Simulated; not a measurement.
**C3H6O2 (propionic acid): CCSD/6-31G(d) (spherical functions)**

What is the vertical singlet–triplet gap of C3H6O2 (propionic acid) at CCSD/6-31G* (spherical functions)? 

The results are computed with an electronic-structure code.

61 further runs of the same task are left out: 61 set aside as unsound or not needed. Runs told in other sessions of the task aren't counted.

## 1. The structure to begin with

The species is C3H6O2 (11 atoms), meant as a singlet with charge 0. As SMILES, `CCC(=O)O`. Geometry: relaxed at PBE0-D4/def2-TZVP. This is one conformer, not always the lowest.

Bond lengths: C1–C2 1.514 Å, C2–C3 1.501 Å, C3–O4 1.201 Å, C3–O5 1.346 Å, C1–H6 1.091 Å, C1–H7 1.091 Å, C1–H8 1.091 Å, C2–H9 1.095 Å, C2–H10 1.095 Å, O5–H11 0.967 Å. Some angles: C1–C2–C3 113.0°, C2–C3–O4 126.0°, C2–C3–O5 111.6°, O4–C3–O5 122.4°, C1–C2–H9 111.8°, C1–C2–H10 111.8°, C3–C2–H9 107.3°, C3–C2–H10 107.3°, C2–C1–H6 111.0°, C2–C1–H7 111.0°.

## 2. A single-point energy at CCSD/6-31G(d) (spherical functions)

in.yaml

```yaml
crystal:
  periodic: [false, false, false]
  atoms:
    - {symbol: C, position_ang: [-0.783540, 1.128090, 0.546590]}
    - {symbol: C, position_ang: [0.341270, 0.117580, 0.477050]}
    - {symbol: C, position_ang: [0.234880, -0.799450, -0.706330]}
    - {symbol: O, position_ang: [-0.627890, -0.777290, -1.540880]}
    - {symbol: O, position_ang: [1.247060, -1.686370, -0.738830]}
    - {symbol: H, position_ang: [-1.752370, 0.631450, 0.613470]}
    - {symbol: H, position_ang: [-0.800920, 1.756460, -0.344810]}
    - {symbol: H, position_ang: [-0.664880, 1.771580, 1.419910]}
    - {symbol: H, position_ang: [1.320940, 0.603390, 0.424350]}
    - {symbol: H, position_ang: [0.378780, -0.510780, 1.372740]}
    - {symbol: H, position_ang: [1.106680, -2.234670, -1.523290]}
basis:
  gaussian: {orbitals: 6-31G_st_-spherical.json}
correlation: {method: ccsd, frozen_orbitals: {C: 1, H: 0, O: 1}}
accuracy: high
scf: {omitted_lower_state_checks: [cluster_reference, increment]}
```

The basis set 6-31G* is read from a file made from the Basis Set Exchange's data (not shown).

Launch:

```bash
$ dft run in.yaml --threads 1 --pin off --max-ram 3480MiB --events-out events.jsonl --progress --plain --runs-dir runs
```

Output:

```text
Warning: RAYON_NUM_THREADS=1 ignored (pool sized by the plan → 1); use --threads N
Functional definition: HF
  name "HF"
  exchange = exact_x
  correlation = 0
these checks for a lower state are left out or cut short: cluster_reference, increment
2006 factors; integrals over basis functions are off by at most 3.4e-9 eV
mean field evaluation 1: about -7257.0886 eV, gradient 4.3e1 eV
mean field evaluation 2: about -7257.1810 eV, gradient 4.4e1 eV
mean field evaluation 4: about -7261.1210 eV, gradient 4.5e0 eV
mean field evaluation 8: about -7261.1892 eV, gradient 4.4e-1 eV
mean field -7261.19078233 eV, -266.8438394387 hartree, gradient 5.2e-8 eV, S^2 0.000000; 0 other end points of the search recorded, 0 dependent functions left out
5 core orbitals not correlated: weight in the atoms' cores, before any rotation towards them, 1.000 or more for the frozen orbitals, at most 0.000 for the correlated occupied ones
reference -7261.19078233 eV, -266.8438394387 hartree; 15, 15 occupied and 62, 62 virtual orbitals, 2006 factors
second order -19.88086075 eV of doubles, -0.00000000 eV of singles
cycle   1  -20.16772032 eV  change   -2.9e-1 eV  update   1.1e-1
cycle   2  -20.70174474 eV  change   -5.3e-1 eV  update   3.3e-2
cycle   3  -20.85370107 eV  change   -1.5e-1 eV  update   1.7e-2
cycle   4  -20.85012192 eV  change    3.6e-3 eV  update   4.0e-3
cycle   5  -20.84949054 eV  change    6.3e-4 eV  update   1.5e-3
cycle   6  -20.84951706 eV  change   -2.7e-5 eV  update   4.5e-4
cycle   7  -20.84912462 eV  change    3.9e-4 eV  update   1.5e-4
cycle   8  -20.84906594 eV  change    5.9e-5 eV  update   5.3e-5
cycle   9  -20.84909491 eV  change   -2.9e-5 eV  update   1.7e-5
cycle  10  -20.84909037 eV  change    4.5e-6 eV  update   7.3e-6
cycle  11  -20.84909344 eV  change   -3.1e-6 eV  update   2.8e-6
cycle  12  -20.84909614 eV  change   -2.7e-6 eV  update   1.0e-6
cycle  13  -20.84909645 eV  change   -3.2e-7 eV  update   4.0e-7
cycle  14  -20.84909684 eV  change   -3.8e-7 eV  update   1.3e-7
cycle  15  -20.84909684 eV  change    2.5e-9 eV  update   5.3e-8
cycle  16  -20.84909682 eV  change    1.9e-8 eV  update   2.9e-8
cycle  17  -20.84909751 eV  change   -6.9e-7 eV  update   1.4e-7
cycle  18  -20.84909751 eV  change   -1.2e-9 eV  update   3.6e-8
cycle  19  -20.84909757 eV  change   -6.0e-8 eV  update   1.2e-8
cycle  20  -20.84909758 eV  change   -7.3e-9 eV  update   4.7e-9
cycle  21  -20.84909758 eV  change   -2.0e-9 eV  update   1.4e-9
Total energy: -7282.03987991 eV, -267.6100296426 hartree
Checks for a lower state left out: cluster_reference, increment
```

Run time: 14 s. Hardware: 1 thread of Arm Neoverse V2, shared host; peak memory 0.51 GiB.

## 3. The triplet

input.yaml

```yaml
crystal:
  periodic: [false, false, false]
  atoms:
    - {symbol: C, position_ang: [-0.783540, 1.128090, 0.546590]}
    - {symbol: C, position_ang: [0.341270, 0.117580, 0.477050]}
    - {symbol: C, position_ang: [0.234880, -0.799450, -0.706330]}
    - {symbol: O, position_ang: [-0.627890, -0.777290, -1.540880]}
    - {symbol: O, position_ang: [1.247060, -1.686370, -0.738830]}
    - {symbol: H, position_ang: [-1.752370, 0.631450, 0.613470]}
    - {symbol: H, position_ang: [-0.800920, 1.756460, -0.344810]}
    - {symbol: H, position_ang: [-0.664880, 1.771580, 1.419910]}
    - {symbol: H, position_ang: [1.320940, 0.603390, 0.424350]}
    - {symbol: H, position_ang: [0.378780, -0.510780, 1.372740]}
    - {symbol: H, position_ang: [1.106680, -2.234670, -1.523290]}
basis:
  gaussian: {orbitals: 6-31G_st_-spherical.json}
magnetization: {spin_polarized: true, initial_magnetization: 2}
correlation: {method: ccsd, frozen_orbitals: {C: 1, H: 0, O: 1}}
accuracy: high
scf: {omitted_lower_state_checks: [cluster_reference, increment]}
```

The basis set 6-31G* is read from a file made from the Basis Set Exchange's data (not shown).

Launch:

```bash
$ dft run input.yaml --threads 1 --pin off --max-ram 3480MiB --events-out events.jsonl --progress --plain --runs-dir runs
```

Output:

```text
Warning: RAYON_NUM_THREADS=1 ignored (pool sized by the plan → 1); use --threads N
[... 4 set-up lines as earlier in the session ...]
these checks for a lower state are left out or cut short: cluster_reference, increment
2006 factors; integrals over basis functions are off by at most 3.4e-9 eV
mean field evaluation 1: about -7251.4666 eV, gradient 2.5e1 eV
mean field evaluation 2: about -7251.5780 eV, gradient 2.5e1 eV
mean field evaluation 4: about -7255.8329 eV, gradient 4.6e0 eV
mean field evaluation 8: about -7256.4755 eV, gradient 4.1e-1 eV
mean field evaluation 16: about -7256.4850 eV, gradient 2.0e-8 eV
mean field evaluation 32: about -7256.4795 eV, gradient 5.8e-1 eV
mean field -7256.48495683 eV, -266.6709035413 hartree, gradient 9.1e-8 eV, S^2 2.016616; 4 other end points of the search recorded, 0 dependent functions left out
5 core orbitals not correlated: weight in the atoms' cores, before any rotation towards them, 1.000 or more for the frozen orbitals, at most 0.000 for the correlated occupied ones
reference -7256.48495683 eV, -266.6709035413 hartree; 16, 14 occupied and 61, 63 virtual orbitals, 2006 factors
second order -18.29324472 eV of doubles, -0.00000000 eV of singles
cycle   1  -19.09029005 eV  change   -8.0e-1 eV  update   1.0e-1
cycle   2  -19.61309747 eV  change   -5.2e-1 eV  update   3.2e-2
cycle   3  -19.74782130 eV  change   -1.3e-1 eV  update   2.3e-2
cycle   4  -19.76436935 eV  change   -1.7e-2 eV  update   1.2e-2
cycle   5  -19.76475679 eV  change   -3.9e-4 eV  update   6.2e-3
cycle   6  -19.76731575 eV  change   -2.6e-3 eV  update   2.4e-3
cycle   7  -19.76763059 eV  change   -3.1e-4 eV  update   8.6e-4
cycle   8  -19.76797521 eV  change   -3.4e-4 eV  update   4.9e-4
cycle   9  -19.76801622 eV  change   -4.1e-5 eV  update   2.6e-4
cycle  10  -19.76798703 eV  change    2.9e-5 eV  update   1.7e-4
cycle  11  -19.76804590 eV  change   -5.9e-5 eV  update   8.4e-5
cycle  12  -19.76805575 eV  change   -9.8e-6 eV  update   4.3e-5
cycle  13  -19.76805139 eV  change    4.4e-6 eV  update   2.0e-5
cycle  14  -19.76804114 eV  change    1.0e-5 eV  update   9.7e-6
cycle  15  -19.76803179 eV  change    9.4e-6 eV  update   4.8e-6
cycle  16  -19.76803285 eV  change   -1.1e-6 eV  update   2.4e-6
cycle  17  -19.76803576 eV  change   -2.9e-6 eV  update   1.0e-6
cycle  18  -19.76803637 eV  change   -6.1e-7 eV  update   4.6e-7
cycle  19  -19.76803633 eV  change    4.8e-8 eV  update   1.9e-7
cycle  20  -19.76803615 eV  change    1.8e-7 eV  update   9.0e-8
cycle  21  -19.76803605 eV  change    1.0e-7 eV  update   4.6e-8
cycle  22  -19.76803601 eV  change    3.0e-8 eV  update   3.5e-8
cycle  23  -19.76803607 eV  change   -5.8e-8 eV  update   9.6e-8
cycle  24  -19.76803608 eV  change   -2.9e-9 eV  update   3.0e-8
cycle  25  -19.76803608 eV  change  -9.7e-10 eV  update   2.1e-8
cycle  26  -19.76803608 eV  change   -4.5e-9 eV  update   1.9e-8
cycle  27  -19.76803609 eV  change   -7.4e-9 eV  update   1.6e-8
cycle  28  -19.76803609 eV  change    2.9e-9 eV  update   9.9e-9
cycle  29  -19.76803608 eV  change    3.5e-9 eV  update   4.8e-9
cycle  30  -19.76803608 eV  change    1.0e-9 eV  update   2.7e-9
Total energy: -7276.25299291 eV, -267.3973654680 hartree
Checks for a lower state left out: cluster_reference, increment
```

Wall time 64 s (1 thread of Arm Neoverse V2, shared host); peak memory 0.97 GiB.

## 4. Results

Level: CCSD/6-31G* (spherical functions), 5 core orbitals frozen.

| quantity | value |
| --- | --- |
| singlet: total energy | -267.61003 Eh |
| singlet: correlation energy (5 core orbitals frozen) | -766.2 mEh |
| singlet: T1 diagnostic | 0.014 |
| triplet: total energy | -267.39737 Eh |
| triplet: correlation energy (5 core orbitals frozen) | -726.5 mEh |
| triplet: ⟨S²⟩ of the reference determinant | 2.017 |
| triplet: T1 diagnostic | 0.019 |
| vertical energy of the triplet above the singlet | 5.787 eV |

At this shape the triplet lies 5.79 eV (133 kcal/mol) above the singlet.
